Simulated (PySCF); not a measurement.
**CH3ClSi (SMILES C[Si]Cl) at HF/ANO-RCC-VDZ (sfX2C)**

What is the vertical ionisation energy of CH3ClSi at HF/ANO-RCC-VDZ (sfX2C)? 

The results are computed with PySCF 2.14.0.

## Step 1: The molecule

CH3ClSi has 6 atoms, charge 0, and is taken as a singlet. As SMILES, `C[Si]Cl`. Geometry: relaxed at PBE0-D4/def2-TZVP.

Bond lengths: C1–Si2 1.887 Å, Si2–Cl3 2.093 Å, C1–H4 1.096 Å, C1–H5 1.093 Å, C1–H6 1.096 Å. Angles: C1–Si2–Cl3 98.3°, Si2–C1–H4 110.2°, Si2–C1–H5 111.6°, Si2–C1–H6 110.2°, H4–C1–H5 109.0°, H4–C1–H6 106.7°, H5–C1–H6 109.0°.

## Step 2: The energy at HF/ANO-RCC-VDZ (sfX2C)

File run.py:

```python
from pyscf import gto

mol = gto.M(
    atom=[
    ('C', (-0.420900, 0.376200, -0.177100)),
    ('Si', (0.228200, -0.642100, 1.273100)),
    ('Cl', (1.857700, -1.533900, 0.308500)),
    ('H', (0.353800, 1.065800, -0.531400)),
    ('H', (-1.308700, 0.949900, 0.100100)),
    ('H', (-0.668100, -0.280000, -1.019400)),
],
    max_memory=1860,
    verbose=4,
    charge=0,
    basis='ano-rcc-vdz',
)

hf = mol.RHF()
hf = hf.sfx2c1e()
hf.conv_tol = 1e-10
hf.kernel()
if not hf.converged:
    hf = hf.newton().run(hf.mo_coeff, hf.mo_occ)

energy = hf.e_tot
print('E = %.10f Eh' % energy)
```

Started as:

```bash
$ OMP_NUM_THREADS=1 python run.py
```

Log:

```text
PySCF version 2.14.0

[INPUT] num. atoms = 6
[INPUT] num. electrons = 40
[INPUT] charge = 0
[INPUT] spin (= nelec alpha-beta = 2S) = 0
[INPUT] symmetry False subgroup None
[INPUT] Mole.unit = angstrom
[INPUT] Symbol           X                Y                Z      unit          X                Y                Z       unit  Magmom
[INPUT]  1 C     -0.420900000000   0.376200000000  -0.177100000000 AA   -0.795385725829   0.710914968061  -0.334670496660 Bohr   0.0
[INPUT]  2 Si     0.228200000000  -0.642100000000   1.273100000000 AA    0.431235501626  -1.213393144583   2.405810329184 Bohr   0.0
[INPUT]  3 Cl     1.857700000000  -1.533900000000   0.308500000000 AA    3.510544221605  -2.898650902470   0.582980509428 Bohr   0.0
[INPUT]  4 H      0.353800000000   1.065800000000  -0.531400000000 AA    0.668585102871   2.014070103561  -1.004200462594 Bohr   0.0
[INPUT]  5 H     -1.308700000000   0.949900000000   0.100100000000 AA   -2.473084579218   1.795050845724   0.189161585069 Bohr   0.0
[INPUT]  6 H     -0.668100000000  -0.280000000000  -1.019400000000 AA   -1.262526023822  -0.529123314878  -1.926386811382 Bohr   0.0

nuclear repulsion = 128.153233377218
number of shells = 9
number of NR pGTOs = 171
number of NR cGTOs = 41
basis = ano-rcc-vdz
ecp = {}

******** <class 'pyscf.x2c.sfx2c1e.sfX2C1eRHF'> ********
method = sfX2C1eRHF
initial guess = minao
damping factor = 0
level_shift factor = 0
DIIS = <class 'pyscf.scf.diis.CDIIS'>
diis_start_cycle = 1
diis_space = 8
diis_damp = 0
SCF conv_tol = 1e-10
SCF conv_tol_grad = None
SCF max_cycles = 50
direct_scf = True
direct_scf_tol = 1e-13

******** <class 'pyscf.x2c.sfx2c1e.SpinFreeX2CHelper'> ********
approx = 1e
xuncontract = 1
Set gradient conv threshold to 1e-05
Initial guess from minao.
init E= -790.205412025635
  HOMO = -0.201031124102445  LUMO = -0.0316925577911955  gap/eV = 4.60794
cycle= 1 E= -790.019359374532  delta_E= 0.186  |g|= 0.246  |ddm|= 3.15
  HOMO = -0.361459054038644  LUMO = -0.019741036158494  gap/eV = 9.29862
cycle= 2 E= -790.046398490563  delta_E= -0.027  |g|= 0.0892  |ddm|= 0.606
  HOMO = -0.34914562611819  LUMO = 0.00450671986651874  gap/eV = 9.62337
cycle= 3 E= -790.04938815646  delta_E= -0.00299  |g|= 0.0225  |ddm|= 0.155
  HOMO = -0.34587415984159  LUMO = 0.00912788594067027  gap/eV = 9.66010
cycle= 4 E= -790.049718644845  delta_E= -0.00033  |g|= 0.00452  |ddm|= 0.0742
  HOMO = -0.347025342600656  LUMO = 0.00799791119172366  gap/eV = 9.66067
cycle= 5 E= -790.049738682598  delta_E= -2e-05  |g|= 0.00153  |ddm|= 0.0259
  HOMO = -0.347020869801985  LUMO = 0.00802720172740568  gap/eV = 9.66135
cycle= 6 E= -790.049740837417  delta_E= -2.15e-06  |g|= 0.000518  |ddm|= 0.00876
  HOMO = -0.346878341007617  LUMO = 0.00814881119023836  gap/eV = 9.66078
cycle= 7 E= -790.049741083096  delta_E= -2.46e-07  |g|= 0.000129  |ddm|= 0.00308
  HOMO = -0.346873269404821  LUMO = 0.00815049620288733  gap/eV = 9.66069
cycle= 8 E= -790.049741102403  delta_E= -1.93e-08  |g|= 2.34e-05  |ddm|= 0.000752
  HOMO = -0.346872265442263  LUMO = 0.00814824623386734  gap/eV = 9.66060
cycle= 9 E= -790.049741103154  delta_E= -7.52e-10  |g|= 5.5e-06  |ddm|= 0.000121
  HOMO = -0.346872505896488  LUMO = 0.00814820513570758  gap/eV = 9.66061
cycle= 10 E= -790.049741103193  delta_E= -3.89e-11  |g|= 8.39e-07  |ddm|= 2.93e-05
  HOMO = -0.346872415369493  LUMO = 0.00814835215398424  gap/eV = 9.66061
Extra cycle  E= -790.049741103194  delta_E= -6.82e-13  |g|= 3.55e-07  |ddm|= 2.68e-06
converged SCF energy = -790.049741103194
E = -790.0497411032 Eh
```

It took 1.7 s on 1 thread of Arm Neoverse V2, shared host; peak memory 0.14 GiB.

## Step 3: The doublet cation, same level

File job.py:

```python
from pyscf import gto

mol = gto.Mole()
mol.atom = [
    ('C', (-0.420900, 0.376200, -0.177100)),
    ('Si', (0.228200, -0.642100, 1.273100)),
    ('Cl', (1.857700, -1.533900, 0.308500)),
    ('H', (0.353800, 1.065800, -0.531400)),
    ('H', (-1.308700, 0.949900, 0.100100)),
    ('H', (-0.668100, -0.280000, -1.019400)),
]
mol.max_memory = 1860
mol.verbose = 3
mol.spin = 1
mol.charge = 1
mol.basis = 'ano-rcc-vdz'
mol.build()

mf = mol.UHF()
mf = mf.x2c()
mf.conv_tol = 1e-10
mf.kernel()
if not mf.converged:
    mf = mf.newton().run(mf.mo_coeff, mf.mo_occ)

e_tot = mf.e_tot
print('E(%s) = %.9f' % ('HF', e_tot))
```

Started as:

```bash
$ OMP_NUM_THREADS=1 python job.py
```

Log:

```text
converged SCF energy = -789.735565498176  <S^2> = 0.76306197  2S+1 = 2.0130196
E(HF) = -789.735565498
```

Wall time 1.8 s (1 thread of Arm Neoverse V2, shared host); peak memory 0.14 GiB.

## Step 4: Outcome

At HF/ANO-RCC-VDZ (sfX2C):

| quantity | value |
| --- | --- |
| singlet CH3ClSi: total energy | -790.04974 Eh |
| singlet CH3ClSi: dipole moment | 3.07 D |
| singlet CH3ClSi: HOMO energy | -9.44 eV |
| singlet CH3ClSi: LUMO energy | 0.22 eV |
| singlet CH3ClSi: HOMO–LUMO gap | 9.66 eV |
| doublet cation: total energy | -789.73557 Eh |
| doublet cation: HOMO energy (highest over α and β) | -17.56 eV |
| doublet cation: LUMO energy (lowest over α and β) | -7.70 eV |
| doublet cation: ⟨S²⟩ | 0.763 |
| vertical ionisation energy (to the doublet cation) | 8.549 eV |

The vertical ionisation energy comes to 8.55 eV (825 kJ/mol). −ε(HOMO) before ionisation, 9.44 eV, is 0.89 eV above this ionisation energy. Mulliken charges (singlet CH3ClSi) run from -0.80 on C1 to +0.85 on Si2.
